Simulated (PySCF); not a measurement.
# BCCD(T)/STO-6G run of SiH2Cl2 (dichlorosilane (DCS))

What is the energy change on altering one bond length of SiH2Cl2 (dichlorosilane (DCS)) at BCCD(T)/STO-6G? 

Program for the calculation: PySCF 2.14.0.

11 further runs of the same task are left out: 11 set aside as unsound or not needed.

## 1. The molecule

SiH2Cl2: 5 atoms, total charge 0, spin state singlet. SMILES: `Cl[SiH2]Cl`. The coordinates come from a PBE0-D4/def2-TZVP relaxation.

Bond lengths: Cl1–Si2 2.040 Å, Si2–Cl3 2.040 Å, Si2–H4 1.476 Å, Si2–H5 1.476 Å. Angles: Cl1–Si2–Cl3 110.1°, Cl1–Si2–H4 108.5°, Cl1–Si2–H5 108.5°, Cl3–Si2–H4 108.5°, Cl3–Si2–H5 108.5°, H4–Si2–H5 112.7°.

## 2. The energy at BCCD(T)/STO-6G

job.py

```python
from pyscf import gto, scf, cc
from pyscf.cc.bccd import bccd_kernel_

molecule = gto.M(
    atom=[
    ('Cl', (-1.036100, -0.393400, 1.609300)),
    ('Si', (0.136800, -0.071700, -0.028900)),
    ('Cl', (-0.799200, 1.196800, -1.324000)),
    ('H', (0.352000, -1.362200, -0.711200)),
    ('H', (1.396500, 0.556600, 0.413400)),
],
    basis='sto-6g',
    verbose=3,
    spin=0,
    max_memory=1860,
    charge=0,
)

myscf = scf.RHF(molecule)
myscf.conv_tol = 1e-10
myscf.kernel()
if not myscf.converged:
    myscf = myscf.newton().run(myscf.mo_coeff, myscf.mo_occ)

mycc = cc.CCSD(myscf, frozen=15).run()
mycc = bccd_kernel_(mycc, diis=True)
e_t = mycc.ccsd_t()
e_final = mycc.e_tot + e_t
print('Final energy', e_final)
```

Run with:

```console
$ OMP_NUM_THREADS=1 python job.py
```

Output:

```text
converged SCF energy = -1205.13599835783
E(CCSD) = -1205.19906107552  E_corr = -0.06306271769408278
BCCD loop starts.

******** <class 'pyscf.cc.ccsd.CCSD'> ********
CC2 = 0
CCSD nocc = 10, nmo = 14
frozen orbitals 15
max_cycle = 50
direct = 0
conv_tol = 1e-07
conv_tol_normt = 1e-05
diis_space = 6
diis_start_cycle = 0
diis_start_energy_diff = 1e+09
Init E_corr(CCSD) = -0.0628362751690335
cycle = 1  E_corr(CCSD) = -0.0645749574040391  dE = -0.00173868224  norm(t1,t2) = 0.0236339
cycle = 2  E_corr(CCSD) = -0.0640676439488686  dE = 0.000507313455  norm(t1,t2) = 0.00359841
cycle = 3  E_corr(CCSD) = -0.0640009253668583  dE = 6.6718582e-05  norm(t1,t2) = 0.0013369
cycle = 4  E_corr(CCSD) = -0.0639553618541655  dE = 4.55635127e-05  norm(t1,t2) = 0.000306136
cycle = 5  E_corr(CCSD) = -0.0639531899930188  dE = 2.17186115e-06  norm(t1,t2) = 5.19363e-05
cycle = 6  E_corr(CCSD) = -0.0639529266357288  dE = 2.6335729e-07  norm(t1,t2) = 1.41275e-05
cycle = 7  E_corr(CCSD) = -0.0639530118689616  dE = -8.52332328e-08  norm(t1,t2) = 3.68492e-06
CCSD converged
E(CCSD) = -1205.198897864756  E_corr = -0.06395301186896159
BCC iter:    0  E:   -1205.198897864756  dE:    1.632e-04  |t1|:    3.154e-03

******** <class 'pyscf.cc.ccsd.CCSD'> ********
CC2 = 0
CCSD nocc = 10, nmo = 14
frozen orbitals 15
max_cycle = 50
direct = 0
conv_tol = 1e-07
conv_tol_normt = 1e-05
diis_space = 6
diis_start_cycle = 0
diis_start_energy_diff = 1e+09
Init E_corr(CCSD) = -0.0638448172005184
cycle = 1  E_corr(CCSD) = -0.0636773192335  dE = 0.000167497967  norm(t1,t2) = 0.00277694
cycle = 2  E_corr(CCSD) = -0.0637303685423891  dE = -5.30493089e-05  norm(t1,t2) = 0.00042419
cycle = 3  E_corr(CCSD) = -0.0637410224054398  dE = -1.06538631e-05  norm(t1,t2) = 0.000134318
cycle = 4  E_corr(CCSD) = -0.0637454564052403  dE = -4.4339998e-06  norm(t1,t2) = 2.83588e-05
cycle = 5  E_corr(CCSD) = -0.06374607591024  dE = -6.19505e-07  norm(t1,t2) = 6.49579e-06
cycle = 6  E_corr(CCSD) = -0.0637461376644867  dE = -6.17542467e-08  norm(t1,t2) = 1.57399e-06
CCSD converged
E(CCSD) = -1205.198915277997  E_corr = -0.06374613766448667
BCC iter:    1  E:   -1205.198915277997  dE:   -1.741e-05  |t1|:    7.784e-05

******** <class 'pyscf.cc.ccsd.CCSD'> ********
CC2 = 0
CCSD nocc = 10, nmo = 14
frozen orbitals 15
max_cycle = 50
direct = 0
conv_tol = 1e-07
conv_tol_normt = 1e-05
diis_space = 6
diis_start_cycle = 0
diis_start_energy_diff = 1e+09
Init E_corr(CCSD) = -0.0637477092978198
cycle = 1  E_corr(CCSD) = -0.0637507237118774  dE = -3.01441406e-06  norm(t1,t2) = 6.84292e-05
cycle = 2  E_corr(CCSD) = -0.0637498208941579  dE = 9.0281772e-07  norm(t1,t2) = 1.14445e-05
cycle = 3  E_corr(CCSD) = -0.0637496008297542  dE = 2.20064404e-07  norm(t1,t2) = 2.69863e-06
cycle = 4  E_corr(CCSD) = -0.0637495323275081  dE = 6.8502246e-08  norm(t1,t2) = 4.55119e-07
CCSD converged
E(CCSD) = -1205.198914949779  E_corr = -0.06374953232750814
BCC iter:    2  E:   -1205.198914949779  dE:    3.282e-07  |t1|:    4.225e-06
CCSD(T) correction = -0.00105941861576954
Final energy -1205.199974368395
```

Wall time 1.4 s (1 thread of Arm Neoverse V2, shared host); peak memory 0.1 GiB.

## 3. The distorted shape

run.py

```python
from pyscf import gto, cc
from pyscf.cc.bccd import bccd_kernel_

molecule = gto.Mole()
molecule.atom = [
    ('Cl', (-0.287293, -1.408209, 2.645390)),
    ('Si', (0.885607, -1.086509, 1.007190)),
    ('Cl', (-0.799200, 1.196800, -1.324000)),
    ('H', (1.100807, -2.377009, 0.324890)),
    ('H', (2.145307, -0.458209, 1.449490)),
]
molecule.spin = 0
molecule.basis = 'sto-6g'
molecule.max_memory = 1860
molecule.verbose = 3
molecule.build()

myscf = molecule.RHF()
myscf.conv_tol = 1e-10
myscf.kernel()
if not myscf.converged:
    myscf = myscf.newton().run(myscf.mo_coeff, myscf.mo_occ)

mycc = cc.CCSD(myscf, frozen=15).run()
mycc = bccd_kernel_(mycc, diis=True)
e_t = mycc.ccsd_t()
etot = mycc.e_tot + e_t
print(f'total energy: {etot:.8f} hartree')
```

Run with:

```console
$ OMP_NUM_THREADS=1 python run.py
```

Output:

```text
converged SCF energy = -1204.8989622395
E(CCSD) = -1205.0404503576  E_corr = -0.1414881180971254
BCCD loop starts.

******** <class 'pyscf.cc.ccsd.CCSD'> ********
CC2 = 0
CCSD nocc = 10, nmo = 14
frozen orbitals 15
max_cycle = 50
direct = 0
conv_tol = 1e-07
conv_tol_normt = 1e-05
diis_space = 6
diis_start_cycle = 0
diis_start_energy_diff = 1e+09
Init E_corr(CCSD) = -0.0433389471394581
cycle = 1  E_corr(CCSD) = -0.335503347947744  dE = -0.292164401  norm(t1,t2) = 1.19575
cycle = 2  E_corr(CCSD) = 0.390789009819231  dE = 0.726292358  norm(t1,t2) = 2.19164
cycle = 3  E_corr(CCSD) = 0.562321675717588  dE = 0.171532666  norm(t1,t2) = 0.784356
cycle = 4  E_corr(CCSD) = -0.172027356003895  dE = -0.734349032  norm(t1,t2) = 3.04451
cycle = 5  E_corr(CCSD) = -0.319453664963301  dE = -0.147426309  norm(t1,t2) = 0.823635
cycle = 6  E_corr(CCSD) = -0.33055026367409  dE = -0.0110965987  norm(t1,t2) = 0.947026
cycle = 7  E_corr(CCSD) = -0.280352794767824  dE = 0.0501974689  norm(t1,t2) = 1.12797
cycle = 8  E_corr(CCSD) = -0.335489463410187  dE = -0.0551366686  norm(t1,t2) = 0.365423
cycle = 9  E_corr(CCSD) = -0.249739212629024  dE = 0.0857502508  norm(t1,t2) = 1.21058
cycle = 10  E_corr(CCSD) = -0.25205112175556  dE = -0.00231190913  norm(t1,t2) = 0.0212
cycle = 11  E_corr(CCSD) = -0.250514407810086  dE = 0.00153671395  norm(t1,t2) = 0.0277052
cycle = 12  E_corr(CCSD) = -0.249967137404322  dE = 0.000547270406  norm(t1,t2) = 0.0119415
cycle = 13  E_corr(CCSD) = -0.249731483456899  dE = 0.000235653947  norm(t1,t2) = 0.00663571
cycle = 14  E_corr(CCSD) = -0.249226012903538  dE = 0.000505470553  norm(t1,t2) = 0.00445671
cycle = 15  E_corr(CCSD) = -0.249245596953037  dE = -1.95840495e-05  norm(t1,t2) = 0.000274739
cycle = 16  E_corr(CCSD) = -0.249242604980887  dE = 2.99197215e-06  norm(t1,t2) = 7.6264e-05
cycle = 17  E_corr(CCSD) = -0.249238706083612  dE = 3.89889728e-06  norm(t1,t2) = 5.7862e-05
cycle = 18  E_corr(CCSD) = -0.249239636508088  dE = -9.30424476e-07  norm(t1,t2) = 4.81812e-05
cycle = 19  E_corr(CCSD) = -0.249238634843426  dE = 1.00166466e-06  norm(t1,t2) = 4.69841e-05
cycle = 20  E_corr(CCSD) = -0.249239046600948  dE = -4.11757523e-07  norm(t1,t2) = 4.58972e-05
cycle = 21  E_corr(CCSD) = -0.249239248922913  dE = -2.02321964e-07  norm(t1,t2) = 4.34831e-05
cycle = 22  E_corr(CCSD) = -0.249238641373952  dE = 6.07548961e-07  norm(t1,t2) = 3.92532e-05
cycle = 23  E_corr(CCSD) = -0.24923937126356  dE = -7.29889608e-07  norm(t1,t2) = 2.50772e-05
cycle = 24  E_corr(CCSD) = -0.249239494537967  dE = -1.23274407e-07  norm(t1,t2) = 1.29469e-05
cycle = 25  E_corr(CCSD) = -0.24923904149182  dE = 4.53046146e-07  norm(t1,t2) = 6.35649e-06
cycle = 26  E_corr(CCSD) = -0.249239410274913  dE = -3.68783092e-07  norm(t1,t2) = 4.97224e-06
cycle = 27  E_corr(CCSD) = -0.249239282267465  dE = 1.28007447e-07  norm(t1,t2) = 1.76974e-06
cycle = 28  E_corr(CCSD) = -0.249239274650035  dE = 7.61743044e-09  norm(t1,t2) = 1.09906e-06
CCSD converged
E(CCSD) = -1205.040919884974  E_corr = -0.2492392746500349
BCC iter:    0  E:   -1205.040919884974  dE:   -4.695e-04  |t1|:    3.019e-01

******** <class 'pyscf.cc.ccsd.CCSD'> ********
CC2 = 0
CCSD nocc = 10, nmo = 14
frozen orbitals 15
max_cycle = 50
direct = 0
conv_tol = 1e-07
conv_tol_normt = 1e-05
diis_space = 6
diis_start_cycle = 0
diis_start_energy_diff = 1e+09
Init E_corr(CCSD) = -0.207636207916489
cycle = 1  E_corr(CCSD) = -0.0872709823066116  dE = 0.120365226  norm(t1,t2) = 0.570921
cycle = 2  E_corr(CCSD) = -0.205139017238974  dE = -0.117868035  norm(t1,t2) = 0.519325
cycle = 3  E_corr(CCSD) = -0.157964454455745  dE = 0.0471745628  norm(t1,t2) = 0.47993
cycle = 4  E_corr(CCSD) = -0.15558398306084  dE = 0.00238047139  norm(t1,t2) = 0.080771
cycle = 5  E_corr(CCSD) = -0.157540087380329  dE = -0.00195610432  norm(t1,t2) = 0.0936925
cycle = 6  E_corr(CCSD) = -0.173783369723909  dE = -0.0162432823  norm(t1,t2) = 0.0840711
cycle = 7  E_corr(CCSD) = -0.175082319566552  dE = -0.00129894984  norm(t1,t2) = 0.00444578
cycle = 8  E_corr(CCSD) = -0.173890304704461  dE = 0.00119201486  norm(t1,t2) = 0.00542741
cycle = 9  E_corr(CCSD) = -0.173992845399892  dE = -0.000102540695  norm(t1,t2) = 0.000818513
cycle = 10  E_corr(CCSD) = -0.174053213078039  dE = -6.03676781e-05  norm(t1,t2) = 0.000203845
cycle = 11  E_corr(CCSD) = -0.17403097460597  dE = 2.22384721e-05  norm(t1,t2) = 0.0001414
cycle = 12  E_corr(CCSD) = -0.17403229335042  dE = -1.31874445e-06  norm(t1,t2) = 5.24342e-05
cycle = 13  E_corr(CCSD) = -0.174032508649318  dE = -2.15298899e-07  norm(t1,t2) = 5.06709e-05
cycle = 14  E_corr(CCSD) = -0.174033697420342  dE = -1.18877102e-06  norm(t1,t2) = 4.94635e-05
cycle = 15  E_corr(CCSD) = -0.174032763392985  dE = 9.34027357e-07  norm(t1,t2) = 4.71722e-05
cycle = 16  E_corr(CCSD) = -0.174033931077483  dE = -1.1676845e-06  norm(t1,t2) = 4.01036e-05
cycle = 17  E_corr(CCSD) = -0.174031476782516  dE = 2.45429497e-06  norm(t1,t2) = 2.5729e-05
cycle = 18  E_corr(CCSD) = -0.174032273006416  dE = -7.96223901e-07  norm(t1,t2) = 1.38307e-05
cycle = 19  E_corr(CCSD) = -0.174032354326811  dE = -8.13203947e-08  norm(t1,t2) = 5.94188e-06
CCSD converged
E(CCSD) = -1205.0408382116  E_corr = -0.174032354326811
BCC iter:    1  E:   -1205.040838211600  dE:    8.167e-05  |t1|:    2.338e-03

******** <class 'pyscf.cc.ccsd.CCSD'> ********
CC2 = 0
CCSD nocc = 10, nmo = 14
frozen orbitals 15
max_cycle = 50
direct = 0
conv_tol = 1e-07
conv_tol_normt = 1e-05
diis_space = 6
diis_start_cycle = 0
diis_start_energy_diff = 1e+09
Init E_corr(CCSD) = -0.173997189177251
cycle = 1  E_corr(CCSD) = -0.173635405329292  dE = 0.000361783848  norm(t1,t2) = 0.0025691
cycle = 2  E_corr(CCSD) = -0.174040100456454  dE = -0.000404695127  norm(t1,t2) = 0.00186828
cycle = 3  E_corr(CCSD) = -0.173823963204692  dE = 0.000216137252  norm(t1,t2) = 0.00195125
cycle = 4  E_corr(CCSD) = -0.173833303311864  dE = -9.34010717e-06  norm(t1,t2) = 0.000129627
cycle = 5  E_corr(CCSD) = -0.173838129986806  dE = -4.82667494e-06  norm(t1,t2) = 6.50169e-05
cycle = 6  E_corr(CCSD) = -0.173841787494881  dE = -3.65750808e-06  norm(t1,t2) = 2.5304e-05
cycle = 7  E_corr(CCSD) = -0.173842567680411  dE = -7.8018553e-07  norm(t1,t2) = 6.25877e-06
cycle = 8  E_corr(CCSD) = -0.173842707918996  dE = -1.40238585e-07  norm(t1,t2) = 2.80208e-06
cycle = 9  E_corr(CCSD) = -0.173842738929662  dE = -3.10106658e-08  norm(t1,t2) = 2.4859e-06
CCSD converged
E(CCSD) = -1205.040818318786  E_corr = -0.1738427389296617
BCC iter:    2  E:   -1205.040818318786  dE:    1.989e-05  |t1|:    3.663e-04

******** <class 'pyscf.cc.ccsd.CCSD'> ********
CC2 = 0
CCSD nocc = 10, nmo = 14
frozen orbitals 15
max_cycle = 50
direct = 0
conv_tol = 1e-07
conv_tol_normt = 1e-05
diis_space = 6
diis_start_cycle = 0
diis_start_energy_diff = 1e+09
Init E_corr(CCSD) = -0.173832223304873
cycle = 1  E_corr(CCSD) = -0.173727901236159  dE = 0.000104322069  norm(t1,t2) = 0.000501062
cycle = 2  E_corr(CCSD) = -0.17384653669839  dE = -0.000118635462  norm(t1,t2) = 0.000499708
cycle = 3  E_corr(CCSD) = -0.173787607539775  dE = 5.89291586e-05  norm(t1,t2) = 0.000523054
cycle = 4  E_corr(CCSD) = -0.17378954393402  dE = -1.93639425e-06  norm(t1,t2) = 1.60961e-05
cycle = 5  E_corr(CCSD) = -0.173790585367631  dE = -1.04143361e-06  norm(t1,t2) = 7.56333e-06
cycle = 6  E_corr(CCSD) = -0.173790792962275  dE = -2.07594644e-07  norm(t1,t2) = 3.9132e-06
cycle = 7  E_corr(CCSD) = -0.173790836485026  dE = -4.35227508e-08  norm(t1,t2) = 3.47051e-06
CCSD converged
E(CCSD) = -1205.040820012565  E_corr = -0.1737908364850261
BCC iter:    3  E:   -1205.040820012565  dE:   -1.694e-06  |t1|:    7.541e-05

******** <class 'pyscf.cc.ccsd.CCSD'> ********
CC2 = 0
CCSD nocc = 10, nmo = 14
frozen orbitals 15
max_cycle = 50
direct = 0
conv_tol = 1e-07
conv_tol_normt = 1e-05
diis_space = 6
diis_start_cycle = 0
diis_start_energy_diff = 1e+09
Init E_corr(CCSD) = -0.173789871376493
cycle = 1  E_corr(CCSD) = -0.173778130545563  dE = 1.17408309e-05  norm(t1,t2) = 9.09041e-05
cycle = 2  E_corr(CCSD) = -0.173791411817767  dE = -1.32812722e-05  norm(t1,t2) = 5.78193e-05
cycle = 3  E_corr(CCSD) = -0.173784660108564  dE = 6.7517092e-06  norm(t1,t2) = 5.99646e-05
cycle = 4  E_corr(CCSD) = -0.173784817519469  dE = -1.57410905e-07  norm(t1,t2) = 4.88934e-06
cycle = 5  E_corr(CCSD) = -0.17378506611312  dE = -2.48593651e-07  norm(t1,t2) = 4.23994e-06
cycle = 6  E_corr(CCSD) = -0.173785115008873  dE = -4.88957532e-08  norm(t1,t2) = 3.83992e-06
CCSD converged
E(CCSD) = -1205.040819983366  E_corr = -0.1737851150088732
BCC iter:    4  E:   -1205.040819983366  dE:    2.920e-08  |t1|:    8.478e-06
CCSD(T) correction = -0.00500152113641426
total energy: -1205.04582150 hartree
```

Wall time 1.8 s (1 thread of Arm Neoverse V2, shared host); peak memory 0.12 GiB.

## 4. Results

Level: BCCD(T)/STO-6G, 15 core orbitals frozen.

| quantity | value |
| --- | --- |
| first shape: total energy | -1205.19997 Eh |
| first shape: correlation energy (15 core orbitals frozen) | -64.0 mEh |
| first shape: (T) correction | -1.06 mEh |
| distorted shape: total energy | -1205.04582 Eh |
| distorted shape: correlation energy (15 core orbitals frozen) | -146.9 mEh |
| distorted shape: (T) correction | -5.00 mEh |
| energy change with the Si2–Cl3 bond stretched from 2.040 to 3.672 Å | 4.195 eV |

With the Si2–Cl3 bond stretched from 2.040 to 3.672 Å the energy rises by 4.19 eV (97 kcal/mol). The first shape isn't relaxed at this level, so the change isn't measured from a minimum. A restricted reference can't describe the breaking bond well at this length. The minimal basis adds a large error of its own. The triples (first shape) make up 1.7 % of the correlation energy. The triples (distorted shape) make up 3.4 % of the correlation energy.
